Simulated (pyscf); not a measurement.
`[O]=[Sn]=[O]` + `[SH2]` → `[O]=[Sn]([OH])[SH]`, an addition across a multiple bond or ene-type step (singlet surface; H–S broken, S–Sn, H–O formed). Structures and frequencies: ωB97X-D3(BJ)/def2-SVP in PySCF. Correlated levels are frozen-core, on RHF or UHF. ΔMP2 is the change of the MP2 total energy from the triple- to the quadruple-zeta basis. Energies in kcal/mol from the separated reactants.

Small-basis levels: PySCF, no dispersion term, spherical d functions. 

Question: In single points B3LYP/6-31G*+LANL2DZ puts the saddle at -5.2 kcal/mol and the reaction energy at -57.2 kcal/mol. Should these be trusted to within a few kcal/mol? Compare with CCSD(T)/def2-TZVPP + ΔMP2(QZVPP).

Answer: CCSD(T)/def2-TZVPP + ΔMP2(QZVPP) gives ΔE‡ = -4.7 kcal/mol and ΔE = -54.8 kcal/mol. B3LYP/6-31G*+LANL2DZ lies 0.6 kcal/mol under it in the barrier and 2.4 kcal/mol under it in the reaction energy, so on this step it holds to within 3.0 kcal/mol. CCSD(T)/def2-TZVPP + ΔMP2(QZVPP) has limits of its own. On the reactant side the descent ends in an adduct with a S–Sn contact, 13.7 kcal/mol under the separated species and 3.8 kcal/mol under the saddle at ωB97X-D3(BJ)/def2-TZVP. On the product side the descent ends in a point that may be a rotor saddle (no frequency run), 1.6 kcal/mol over the lowest minimum found and 52.2 kcal/mol under the saddle at ωB97X-D3(BJ)/def2-TZVP. At CCSD(T) the saddle lies under the separated reactants, which points to a path from their complex (located at ωB97X-D3(BJ) alone). What is counted as formed (S–Sn) is already present as a longer contact in the reactant adduct; forming that adduct is a step of its own. At ωB97X-D3(BJ)/def2-TZVP the barrier from the zero used here is -9.9 kcal/mol. O=Sn(OH)–SH lies 29.7 kcal/mol over its isomer HO–Sn(OH)=S (electronic energy, ωB97M-D3(BJ)/def2-TZVP). One saddle was located; it need not be the lowest between these sides. The CCSD(T) − MP2 part came from the unnamed code, without density fitting, on the same reference. The largest closed-shell T1 diagnostic is 0.031, which may signal static correlation. The frozen core leaves the outer d or s,p core shells of the metals and heavy elements correlated in the MP2 and CC values, and def2-TZVPP describes them poorly, which can shift differences by a few kcal/mol. In the def2 sets elements past Kr carry core potentials, without spin-orbit coupling.
